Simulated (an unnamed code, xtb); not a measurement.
Breaking the O1–O2 bond in O2 (multiplicity 3 held). Energies count from the point at 1.204 Å.


Restricted levels (R-, RO-) in cc, def2 and unpolarised 6-31G sets keep to the state of the molecule at rest. Unrestricted levels (U-) break spin symmetry where that is lower. Active spaces are followed from rest. Levels need not reach the same state.

Correlated levels freeze the cores.

Run with the unnamed code (Gaussian basis) for Hartree–Fock, density functionals and correlated methods; xtb for the GFN methods.  The GFN methods have no spin term and hold the electronic entropy of 300 K.

Energies in eV.

```csv
R (Å),GFN2-xTB,U-HF/cc-pVTZ,RO-B3LYP/cc-pVTZ,U-wB97X-V/cc-pVTZ,U-SCS-MP2/cc-pVTZ,"FIC-MRCISD+Q on CASSCF(12,8)/cc-pVTZ"
0.963,4.32,3.40,4.27,4.27,4.36,4.45
1.084,0.82,0.27,0.77,0.73,0.81,0.85
1.204,0.00,0.00,0.00,0.00,0.00,0.00
1.325,0.41,0.82,0.43,0.53,1.07,0.33
1.445,1.37,1.71,1.36,1.59,2.21,1.12
1.626,3.14,2.55,3.02,3.45,4.70,2.49
1.806,4.88,2.61,4.62,4.88,5.51,3.65
2.107,7.19,2.49,6.76,5.82,5.77,4.71
2.408,8.66,2.43,8.25,6.08,5.81,4.84
2.770,9.54,2.40,9.38,6.17,5.82,4.86
3.251,9.92,2.39,10.22,6.21,5.82,4.86
3.854,9.96,2.40,10.72,6.23,5.83,4.87
4.817,9.96,2.40,11.03,6.24,5.84,4.87
```

Doubts at one or more of the structures used: a spin-contaminated determinant (U-HF/cc-pVTZ, U-wB97X-V/cc-pVTZ, U-SCS-MP2/cc-pVTZ); a restricted determinant that unrestricted orbitals would lower (RO-B3LYP/cc-pVTZ).

The unnamed code is a quantum-chemistry and plane-wave program.
